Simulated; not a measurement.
C₄H₇N, SMILES CC1=NC1C, a ladder of methods at one geometry

Program: the program's Python interface.

The script, `c4h7n.py`:
```python
from pathlib import Path

import dft as az
import numpy as np

BASIS_SET = "cc-pVDZ"

GEOMETRY = """
C    -1.88090   -0.16590    0.16320
C    -0.56560   -0.38280    0.50770
N     0.19940   -1.25820    0.93410
C     0.79940    0.17950    0.49540
C     1.62720    0.20720   -0.69920
H    -2.14830    0.95920    0.26340
H    -2.06820   -0.40630   -0.88600
H    -2.55950   -0.68460    0.78440
H     1.07130    0.79050    1.37010
H     1.75150    1.24920   -0.99540
H     2.60220   -0.18080   -0.40200
H     1.24850   -0.36210   -1.50170
"""

geometry = az.Crystal.molecule()
for line in GEOMETRY.strip().splitlines():
    symbol, *xyz = line.split()
    geometry = geometry.atom(symbol, [float(v) for v in xyz])

calculation = geometry.calculation().basis(gaussian=BASIS_SET)

print("functional    E (Ha)        dipole (D)   HOMO (eV)  LUMO (eV)")
for name in ["lc_wpbe", "blyp", "r2scan0", "pbe", "b3lyp"]:
    rep = calculation.functional(name).forces().orbitals().run(runs_dir="runs").report
    lines = Path(rep["orbitals_path"]).read_text().splitlines()
    field_of = lambda key: [line.split("=")[1].strip() for line in lines if line.startswith(key)]
    orbitals = [(27.211386 * float(e), s, float(n)) for e, s, n in zip(field_of("Ene="), field_of("Spin="), field_of("Occup="))]
    homo = max(e for e, _, n in orbitals if n > 0.5)
    lumo = min(e for e, _, n in orbitals if n < 0.5)
    dipole = 4.803205 * np.linalg.norm(rep["charge_distribution"]["dipole_moment_e_ang"])
    print(f"{name:10s} {rep['free_energy_ev'] / 27.211386246:14.6f} {dipole:9.3f} {homo:11.3f} {lumo:10.3f}")
```

```console
$ python c4h7n.py
functional    E (Ha)        dipole (D)   HOMO (eV)  LUMO (eV)
lc_wpbe       -211.176718     2.679      -9.429      2.896
blyp          -211.204448     2.478      -5.234     -0.540
r2scan0       -211.167701     2.718      -6.858      0.514
pbe           -211.036346     2.522      -5.384     -0.693
b3lyp         -211.314128     2.580      -6.453      0.177
```

What to keep in mind:
- Total energies depend on the basis set; only differences at equal settings carry meaning.
- The geometry is a force-field or estimated start, not a minimum of this method, and the basis set is short of its limit. A lower total doesn't mark the better method: functionals have no common bound, and MP2 and coupled cluster aren't variational.
- b3lyp holds the VWN-RPA fit, as in Gaussian; the form of ORCA and Turbomole is b3lyp5.
- Levels such as HOMO and LUMO are orbital energies: with these approximate functionals they aren't the ionisation energy and electron affinity, and their gap isn't the fundamental gap.
- Run time: 27 s on 1 thread of Arm Neoverse V1, with other jobs on the host, peak memory 0.28 GiB.
